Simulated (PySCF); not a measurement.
CH₄S, triplet, at the geometry of the source list (a higher spin typed on purpose: for a closed-shell molecule this is an excited state); CASSCF(2,4)/6-31G in PySCF.

This input is right and runs as meant.

Input for PySCF:
```python
from pyscf import gto, scf, mcscf
import numpy

mol = gto.M(
    atom='''
C    -0.504200   -0.012300    0.008300
S     1.128500    0.789100   -0.087100
H    -0.605500   -0.527600    0.959000
H    -1.239600    0.782800   -0.061800
H    -0.623300   -0.701600   -0.821700
H     1.844000   -0.330500    0.003300
''',
    basis='6-31g',
    charge=0,
    spin=2,
    verbose=4,
)

mf = scf.ROHF(mol)
mf.kernel()
mc = mcscf.CASSCF(mf, 4, 2)
mc.fix_spin_(ss=2.0)
mc.kernel()
occ = numpy.linalg.eigvalsh(mc.fcisolver.make_rdm1(mc.ci, mc.ncas, mc.nelecas))[::-1]
ss = mc.fcisolver.spin_square(mc.ci, mc.ncas, mc.nelecas)[0]
print('natural occupations', occ.round(4), ' <S^2>', round(ss, 4))
```

It converges to -437.42656 Eh.

Edit:
```diff
 mc.fix_spin_(ss=2.0)
+mc.max_cycle_macro = 1
 mc.kernel()
```

Question: What happens when this is run?

Answer: max_cycle_macro is too small. The program accepts it and gives the same energy as the correct input, -437.42656 Eh, but only because the CASSCF stays at its ROHF starting point in both runs: this is the ROHF energy, and the natural occupations are 1, 1, 0, 0, so the two extra active orbitals add no correlation. Where the orbitals have to relax, one macro cycle is generally not enough.

Edit:
```diff
 mf.kernel()
-mc = mcscf.CASSCF(mf, 4, 2)
+mc = mcscf.CASSCF(mf, 31, 2)
 mc.fix_spin_(ss=2.0)
```

Question: Predict the outcome of the edited job.

Answer: The active space reaches past the basis. The run stops with an error: `AssertionError`.
